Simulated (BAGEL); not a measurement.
**C3H4FN (SMILES N#CCCF) at B3LYP/def2-SVP (density fitting with qzvpp-jkfit)**

What is the energy change on altering one bond length of C3H4FN at B3LYP/def2-SVP (density fitting with qzvpp-jkfit)? 

The calculation is run with BAGEL 1.2.2.

25 further runs of the same task are left out: 2 that didn't finish, 23 set aside as unsound or not needed.

### 1 Starting point

The species is C3H4FN (9 atoms), meant as a singlet with charge 0. As SMILES, `N#CCCF`. The coordinates come from a GFN2-xTB relaxation. This is one conformer, not always the lowest.

Bond lengths: N1–C2 1.142 Å, C2–C3 1.440 Å, C3–C4 1.530 Å, C4–F5 1.370 Å, C3–H6 1.094 Å, C3–H7 1.094 Å, C4–H8 1.095 Å, C4–H9 1.095 Å. Some angles: N1–C2–C3 179.7°, C2–C3–C4 110.7°, C3–C4–F5 109.4°, C2–C3–H6 109.1°, C2–C3–H7 109.1°, C4–C3–H6 109.7°, C4–C3–H7 109.7°, C3–C4–H8 111.5°, C3–C4–H9 111.5°, F5–C4–H8 107.1°.

### 2 A single-point energy at B3LYP/def2-SVP (density fitting with qzvpp-jkfit)

input.json reads:

```json
{ "bagel" : [

{
  "title" : "molecule",
  "basis" : "svp",
  "df_basis" : "qzvpp-jkfit",
  "angstrom" : true,
  "geometry" : [
    { "atom" : "N", "xyz" : [   -1.148140,    1.962970,    1.293650 ] },
    { "atom" : "C", "xyz" : [   -0.476170,    1.103940,    0.954330 ] },
    { "atom" : "C", "xyz" : [    0.368960,    0.021630,    0.519890 ] },
    { "atom" : "C", "xyz" : [   -0.085650,   -0.507720,   -0.841540 ] },
    { "atom" : "F", "xyz" : [    0.736810,   -1.532580,   -1.227670 ] },
    { "atom" : "H", "xyz" : [    1.400560,    0.379370,    0.451330 ] },
    { "atom" : "H", "xyz" : [    0.328700,   -0.782560,    1.260780 ] },
    { "atom" : "H", "xyz" : [   -1.103020,   -0.910350,   -0.796110 ] },
    { "atom" : "H", "xyz" : [   -0.022050,    0.265290,   -1.614670 ] }
  ]
},
{ "title" : "ks", "xc_func" : "b3lyp" },
{ "title" : "print", "file" : "orbitals.molden", "orbitals" : true }

]}
```

Launch:

```
BAGEL_NUM_THREADS=1 BAGEL input.json > input.out
```

Log:

```text
* using 1 threads per process

  ===============================================================
  ===============================================================

  *** Geometry ***

  { "atom" : "N", "xyz" : [     -2.169670,      3.709476,      2.444644 ] },
  { "atom" : "C", "xyz" : [     -0.899831,      2.086144,      1.803422 ] },
  { "atom" : "C", "xyz" : [      0.697233,      0.040875,      0.982450 ] },
  { "atom" : "C", "xyz" : [     -0.161855,     -0.959452,     -1.590280 ] },
  { "atom" : "F", "xyz" : [      1.392369,     -2.896156,     -2.319960 ] },
  { "atom" : "H", "xyz" : [      2.646675,      0.716905,      0.852890 ] },
  { "atom" : "H", "xyz" : [      0.621153,     -1.478824,      2.382529 ] },
  { "atom" : "H", "xyz" : [     -2.084406,     -1.720312,     -1.504430 ] },
  { "atom" : "H", "xyz" : [     -0.041668,      0.501325,     -3.051284 ] },

  Number of auxiliary basis functions:      451

  Since a DF basis is specified, we compute 2- and 3-index integrals:
    o Being stored without compression. Storage requirement is 0.029 GB

  Number of basis functions:       90
  Number of electrons      :       38

    * METHOD: MOLECULE                             0.21

  *** Kohn-Sham DFT ***

    * Removing 17391 points whose weight is below 1.00e-10
    * Grid points: 116763

  === Nuclear Repulsion ===
   152.9597143854

       - DIIS with orbital gradients will be used.

  === KS iteration (b3lyp / svp) ===
      0       -236.00406060          0.13127837           0.35
      1       -136.56740862          0.21915691           0.35
      2       -106.74156352          0.24281497           0.35
      3       -220.77550370          0.22106068           0.35
      4       -255.42955872          0.10684107           0.35
      5       -260.69691003          0.09198359           0.35
      6       -270.39834490          0.03662660           0.34
      7       -270.66742158          0.02886077           0.35
      8       -271.06406036          0.00710455           0.34
      9       -271.08672857          0.00203626           0.35
     10       -271.08862366          0.00043150           0.34
     11       -271.08870444          0.00019872           0.35
     12       -271.08872664          0.00004186           0.35
     13       -271.08872730          0.00001751           0.35
     14       -271.08872744          0.00000367           0.35
     15       -271.08872744          0.00000216           0.35
     16       -271.08872745          0.00000086           0.36
     17       -271.08872745          0.00000037           0.36
     18       -271.08872745          0.00000008           0.36
     19       -271.08872745          0.00000005           0.36
     20       -271.08872745          0.00000001           0.35
     21       -271.08872745          0.00000001           0.35
    * SCF iteration converged.

    * Permanent dipole moment:
           (   -0.444806,     0.591974,     0.256570) a.u.

    * METHOD: KS                                   8.36

    * METHOD: PRINT                                0.02

  ===============================================================
```

Wall time 8.7 s (1 thread of Arm Neoverse V1, shared host); peak memory 0.47 GiB.

### 3 The distorted shape at the same level

calc.json reads:

```json
{ "bagel": [

{
  "title": "molecule",
  "basis": "svp",
  "df_basis": "qzvpp-jkfit",
  "angstrom": "true",
  "geometry": [
    { "atom": "N", "xyz": [   -1.271527,    2.116722,    1.351578 ] },
    { "atom": "C", "xyz": [   -0.599557,    1.257692,    1.012258 ] },
    { "atom": "C", "xyz": [    0.245573,    0.175382,    0.577818 ] },
    { "atom": "C", "xyz": [   -0.209037,   -0.353968,   -0.783612 ] },
    { "atom": "F", "xyz": [    0.736810,   -1.532580,   -1.227670 ] },
    { "atom": "H", "xyz": [    1.277173,    0.533122,    0.509258 ] },
    { "atom": "H", "xyz": [    0.205313,   -0.628808,    1.318708 ] },
    { "atom": "H", "xyz": [   -1.226407,   -0.756598,   -0.738182 ] },
    { "atom": "H", "xyz": [   -0.145437,    0.419042,   -1.556742 ] }
  ]
},
{
  "title": "ks",
  "xc_func": "b3lyp"
},
{
  "title": "print",
  "file": "orbitals.molden",
  "orbitals": "true"
}

]}
```

Launch:

```
BAGEL_NUM_THREADS=1 BAGEL calc.json > calc.out
```

Log:

```text
* using 1 threads per process

  ===============================================================
  ===============================================================

  *** Geometry ***

  { "atom" : "N", "xyz" : [     -2.402838,      4.000025,      2.554112 ] },
  { "atom" : "C", "xyz" : [     -1.132999,      2.376693,      1.912890 ] },
  { "atom" : "C", "xyz" : [      0.464066,      0.331424,      1.091918 ] },
  { "atom" : "C", "xyz" : [     -0.395023,     -0.668903,     -1.480812 ] },
  { "atom" : "F", "xyz" : [      1.392369,     -2.896156,     -2.319960 ] },
  { "atom" : "H", "xyz" : [      2.413507,      1.007455,      0.962358 ] },
  { "atom" : "H", "xyz" : [      0.387985,     -1.188275,      2.491997 ] },
  { "atom" : "H", "xyz" : [     -2.317573,     -1.429763,     -1.394962 ] },
  { "atom" : "H", "xyz" : [     -0.274836,      0.791875,     -2.941816 ] },

  Number of auxiliary basis functions:      451

  Since a DF basis is specified, we compute 2- and 3-index integrals:
    o Being stored without compression. Storage requirement is 0.029 GB

  Number of basis functions:       90
  Number of electrons      :       38

    * METHOD: MOLECULE                             0.21

  *** Kohn-Sham DFT ***

    * Removing 17045 points whose weight is below 1.00e-10
    * Grid points: 117109

  === Nuclear Repulsion ===
   148.2227129182

       - DIIS with orbital gradients will be used.

  === KS iteration (b3lyp / svp) ===
      0       -239.17371752          0.13193192           0.37
      1       -181.79576498          0.19064444           0.35
      2       -180.43288648          0.19460101           0.35
      3       -229.47537484          0.21947849           0.35
      4       -259.16500096          0.09792879           0.35
      5       -261.88497471          0.08508292           0.36
      6       -269.63907726          0.05043660           0.36
      7       -270.90986134          0.01712767           0.36
      8       -271.05988158          0.00495358           0.36
      9       -271.07098893          0.00090432           0.36
     10       -271.07128729          0.00058645           0.36
     11       -271.07136650          0.00038645           0.36
     12       -271.07144538          0.00003143           0.36
     13       -271.07144533          0.00003045           0.37
     14       -271.07144587          0.00000485           0.37
     15       -271.07144588          0.00000258           0.36
     16       -271.07144588          0.00000037           0.36
     17       -271.07144588          0.00000021           0.37
     18       -271.07144588          0.00000011           0.36
     19       -271.07144588          0.00000002           0.36
     20       -271.07144588          0.00000001           0.36
    * SCF iteration converged.

    * Permanent dipole moment:
           (   -0.259217,     0.328272,     0.122985) a.u.

    * METHOD: KS                                   8.24

    * METHOD: PRINT                                0.02

  ===============================================================
```

Run time: 8.7 s. Hardware: 1 thread of Arm Neoverse V1, shared host; peak memory 0.47 GiB.

### 4 What came out

Level: B3LYP/def2-SVP (density fitting with qzvpp-jkfit).

```
                                                         quantity          value
                                        first shape: total energy  -271.08873 Eh
                                       first shape: dipole moment         1.99 D
                                         first shape: HOMO energy       -9.26 eV
                                         first shape: LUMO energy        0.48 eV
                                       first shape: HOMO–LUMO gap        9.74 eV
                                    distorted shape: total energy  -271.07145 Eh
                                   distorted shape: dipole moment         1.11 D
                                     distorted shape: HOMO energy       -9.49 eV
                                     distorted shape: LUMO energy       -0.29 eV
                                   distorted shape: HOMO–LUMO gap        9.20 eV
energy change with the C4–F5 bond stretched from 1.370 to 1.575 Å       0.470 eV
```

With the C4–F5 bond stretched from 1.370 to 1.575 Å the energy rises by 0.47 eV (45.4 kJ/mol). The first shape isn't relaxed at this level, so the change isn't measured from a minimum.
